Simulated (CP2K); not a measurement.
# C2H4FNO2 (SMILES O/C=N/C(O)F) at PM3

Aim: the vertical singlet–triplet gap of C2H4FNO2 at PM3, from 2 runs. 

The results are computed with CP2K 2026.2.

4 further runs of the same task are left out: 2 that didn't finish, 2 set aside as unsound or not needed.

**1. Starting point**

C2H4FNO2 has 10 atoms, charge 0, and is taken as a singlet. SMILES: `O/C=N/C(O)F`. The shape is that of a GFN2-xTB optimisation. This is one conformer, not always the lowest.

Bond lengths: O1–C2 1.317 Å, C2–N3 1.260 Å, N3–C4 1.410 Å, C4–O5 1.356 Å, C4–F6 1.407 Å, O1–H7 0.970 Å, C2–H8 1.092 Å, C4–H9 1.099 Å, O5–H10 0.967 Å. Some angles: O1–C2–N3 121.4°, C2–N3–C4 123.5°, N3–C4–O5 112.7°, N3–C4–F6 111.4°, O5–C4–F6 108.9°, O1–C2–H8 112.4°, N3–C2–H8 126.1°, C2–O1–H7 109.6°, N3–C4–H9 110.2°, O5–C4–H9 107.6°.

**2. Energy and gradient at PM3**

Contents of run.inp:

```
&global
  project run
  run_type ENERGY_FORCE
  print_level MEDIUM
&end global

&force_eval
  method QUICKSTEP
  &dft
    &qs
      method PM3
      eps_default 1.0E-10
      &se
        &coulomb
          cutoff [angstrom] 50
          rc_range [angstrom] 0
        &end coulomb
        &exchange
          cutoff [angstrom] 50
          rc_range [angstrom] 0
        &end exchange
      &end se
    &end qs
    &poisson
      periodic NONE
      poisson_solver ANALYTIC
    &end poisson
    &scf
      scf_guess ATOMIC
      eps_scf 1.0E-07
      max_scf 80
      added_mos 8
      &diagonalization
        algorithm STANDARD
      &end diagonalization
      &mixing
        method DIRECT_P_MIXING
        alpha 0.4
      &end mixing
    &end scf
    &print
      &moments
        periodic F
        reference COM
        max_moment 1
      &end moments
      &mo ON
        energies T
        occupation_numbers T
        ndigits 6
        &each
          qs_scf 0
        &end each
        add_last NUMERIC
      &end mo
      &hirshfeld OFF
      &end hirshfeld
    &end print
  &end dft
  &subsys
    &cell
      abc 14.6 16.4 14.4
      periodic NONE
    &end cell
    &coord
      O      7.865110     6.121770     7.010960
      C      7.821630     7.343940     7.500000
      N      6.937220     8.165390     7.137740
      C      6.847850     9.482340     7.633130
      O      6.704800    10.402750     6.648000
      F      7.971720     9.816950     8.410330
      H      7.136250     5.997250     6.382980
      H      8.617280     7.531790     8.223390
      H      5.982720     9.577900     8.304400
      H      7.404730    10.294330     5.989670
    &end coord
  &end subsys
  &print
    &forces ON
    &end forces
  &end print
&end force_eval
```

The run is started by

```
OMP_NUM_THREADS=1 cp2k.psmp -i run.inp > run.out 2>&1
```

The program printed:

```text
CP2K| version string:                                       CP2K version 2026.2
[...]
 GLOBAL| Method name                                                        CP2K
[...]
 GLOBAL| Run type                                                   ENERGY_FORCE
[...]
                             - Atoms:                                         10
[...]
                             - Spherical basis functions:                     28
[...]
 Number of electrons:                                                         36
[...]
     1 P_Mix/Diag. 0.40E+00    0.0     0.66392412       -46.6550491925 -4.67E+01
[...]
    20 DIIS/Diag.  0.29E-07    0.0     0.00000005       -54.7113650661 -7.11E-14
  *** SCF run converged in    20 steps ***
  Core-core repulsion energy [eV]:                           3197.80960556503715
  Core Hamiltonian energy [eV]:                             -2464.90779500951066
  Two-electron integral energy [eV]:                        -4443.34753337041820
  Electronic energy [eV]:                                   -4686.58156169472022
  Total energy [eV]:                                        -1488.77195612968285
  Atomic reference energy [eV]:                              1483.31161960749228
  Heat of formation [kcal/mol]:                              -125.91836152472760
[...]
 SE_DIPOLE| Moment [Debye]         -0.60978153       1.34405749       0.27944655
 SE_DIPOLE| Derivative [a.u.]       0.00000000       0.00000000       0.00000000
 ENERGY| Total FORCE_EVAL ( QS ) energy [hartree]            -54.711365066094515
 FORCES| Atomic forces [hartree/bohr]
 FORCES|   Atom     x               y               z               |f|
 FORCES|      1 -1.72671768E-02 -2.23739024E-02 -2.24045102E-02   3.60653432E-02
 FORCES|      2  5.01291908E-02 -1.82427852E-02  3.24669624E-02   6.24486880E-02
 FORCES|      3 -4.13702581E-02 -4.94567627E-03 -4.07794630E-02   5.83002793E-02
 FORCES|      4  2.05278037E-02  3.21294423E-02  5.66741418E-02   6.83055644E-02
 FORCES|      5  1.64414133E-02  1.41164751E-02 -2.24607393E-02   3.12102507E-02
 FORCES|      6 -2.66942093E-02  2.02549475E-03 -2.58186522E-02   3.71925563E-02
 FORCES|      7  1.14319310E-02 -2.47859076E-03  7.72699547E-03   1.40192339E-02
 FORCES|      8  7.22294469E-03 -5.93947629E-03  3.74122285E-03   1.00719937E-02
 FORCES|      9 -8.68863803E-03  2.82576826E-03  2.26909911E-03   9.41414935E-03
 FORCES|     10 -1.17330013E-02  2.88325053E-03  8.58494295E-03   1.48215283E-02
 FORCES| Sum     1.11022302E-16 -1.11022302E-16  5.55111512E-16
 FORCES| Total atomic force                                       5.76888806E-16
[...]
```

Run time: 0.31 s. Hardware: 1 thread of Arm Neoverse V1, shared host.

**3. The triplet**

Contents of job.inp:

```
&GLOBAL
  PROJECT_NAME job
  RUN_TYPE ENERGY_FORCE
  PRINT_LEVEL MEDIUM
&END GLOBAL
&FORCE_EVAL
  METHOD Quickstep
  &DFT
    CHARGE 0
    MULTIPLICITY 3
    UNRESTRICTED_KOHN_SHAM T
    &QS
      METHOD PM3
      EPS_DEFAULT 1.0E-10
      &SE
        &COULOMB
          CUTOFF [angstrom] 50
          RC_RANGE [angstrom] 0
        &END COULOMB
        &EXCHANGE
          CUTOFF [angstrom] 50
          RC_RANGE [angstrom] 0
        &END EXCHANGE
      &END SE
    &END QS
    &POISSON
      PERIODIC NONE
      POISSON_SOLVER ANALYTIC
    &END POISSON
    &SCF
      SCF_GUESS ATOMIC
      EPS_SCF 1.0E-07
      MAX_SCF 50
      &OT ON
        MINIMIZER DIIS
        PRECONDITIONER FULL_ALL
      &END OT
      &OUTER_SCF
        EPS_SCF 1.0E-07
        MAX_SCF 8
      &END OUTER_SCF
    &END SCF
    &PRINT
      &MOMENTS
        PERIODIC F
        REFERENCE COM
        MAX_MOMENT 1
      &END MOMENTS
      &MO_CUBES
        NLUMO 3
        NHOMO -1
        WRITE_CUBE F
      &END MO_CUBES
      &HIRSHFELD OFF
      &END HIRSHFELD
    &END PRINT
  &END DFT
  &SUBSYS
    &CELL
      ABC [angstrom] 14.6 16.4 14.4
      PERIODIC NONE
    &END CELL
    &COORD
      O      7.865110     6.121770     7.010960
      C      7.821630     7.343940     7.500000
      N      6.937220     8.165390     7.137740
      C      6.847850     9.482340     7.633130
      O      6.704800    10.402750     6.648000
      F      7.971720     9.816950     8.410330
      H      7.136250     5.997250     6.382980
      H      8.617280     7.531790     8.223390
      H      5.982720     9.577900     8.304400
      H      7.404730    10.294330     5.989670
    &END COORD
  &END SUBSYS
  &PRINT
    &FORCES ON
    &END FORCES
  &END PRINT
&END FORCE_EVAL
```

The run is started by

```
OMP_NUM_THREADS=1 cp2k.psmp -i job.inp > job.out 2>&1
```

The program printed:

```text
CP2K| version string:                                       CP2K version 2026.2
[...]
 GLOBAL| Method name                                                        CP2K
[...]
 GLOBAL| Run type                                                   ENERGY_FORCE
[...]
                             - Atoms:                                         10
[...]
                             - Spherical basis functions:                     28
[...]
 Number of electrons:                                                         19
[...]
     1 OT DIIS     0.15E+00    0.0     0.22454838       -46.7835436244 -4.68E+01
[...]
    28 OT DIIS     0.15E+00    0.0     0.00000010       -54.5978010816 -7.10E-11
  *** SCF run converged in    28 steps ***
  Core-core repulsion energy [eV]:                           3197.80960556503715
  Core Hamiltonian energy [eV]:                             -2454.01655824550289
  Two-electron integral energy [eV]:                        -4458.94954054804930
  Electronic energy [eV]:                                   -4683.49132851952709
  Total energy [eV]:                                        -1485.68172295449062
  Atomic reference energy [eV]:                              1483.31161960749228
  Heat of formation [kcal/mol]:                               -54.65588593037533
[...]
 SE_DIPOLE| Moment [Debye]          0.25602042       0.88168472       0.68854251
 SE_DIPOLE| Derivative [a.u.]       0.00000000       0.00000000       0.00000000
 *** WARNING in qs_scf_post_se.F:140 :: Printing of MO cube files not ***
 *** implemented for Semi-Empirical method.                           ***
 ENERGY| Total FORCE_EVAL ( QS ) energy [hartree]            -54.597801081579277
 FORCES| Atomic forces [hartree/bohr]
 FORCES|   Atom     x               y               z               |f|
 FORCES|      1 -1.89468298E-02 -6.29856709E-03 -1.85018528E-02   2.72208168E-02
 FORCES|      2  1.90490980E-01 -1.63487946E-01  9.02486561E-02   2.66758209E-01
 FORCES|      3 -1.83512241E-01  1.35255165E-01 -9.74509435E-02   2.47926176E-01
 FORCES|      4  2.99100514E-02  1.97775958E-02  5.41568007E-02   6.49517015E-02
 FORCES|      5  1.42215598E-02  1.57806741E-02 -2.44079916E-02   3.23578815E-02
 FORCES|      6 -2.95004455E-02  2.57532453E-03 -2.62048339E-02   3.95424063E-02
 FORCES|      7  1.12494973E-02 -2.20279102E-03  8.67003175E-03   1.43726452E-02
 FORCES|      8  6.87401520E-03 -5.18490377E-03  1.79796272E-03   8.79590712E-03
 FORCES|      9 -9.54661981E-03  5.95103316E-04  2.90236345E-03   9.99578968E-03
 FORCES|     10 -1.12399674E-02  3.19034489E-03  8.78980704E-03   1.46210764E-02
 FORCES| Sum     5.55111512E-17 -2.44249065E-15  1.49880108E-15
 FORCES| Total atomic force                                       2.86622518E-15
[...]
```

Run time: 1.7 s. Hardware: 1 thread of Arm Neoverse V1, shared host.

**4. Results**

At PM3:

| quantity | value |
| --- | --- |
| singlet: total energy | -54.71137 Eh |
| singlet: dipole moment | 1.50 D |
| singlet: HOMO energy | -10.97 eV |
| singlet: LUMO energy | 0.53 eV |
| singlet: HOMO–LUMO gap | 11.50 eV |
| singlet: heat of formation at this unrelaxed shape | -125.9 kcal/mol |
| singlet: largest force on an atom | 3.512 eV/Å |
| triplet: total energy | -54.59780 Eh |
| triplet: dipole moment | 1.15 D |
| triplet: heat of formation at this unrelaxed shape | -54.7 kcal/mol |
| triplet: largest force on an atom | 13.717 eV/Å |
| vertical energy of the triplet above the singlet | 3.090 eV |

At this shape the triplet lies 3.09 eV (71 kcal/mol) above the singlet. The largest force (singlet) is 3.51 eV/Å: the shape isn't a stationary point for this species at this level.
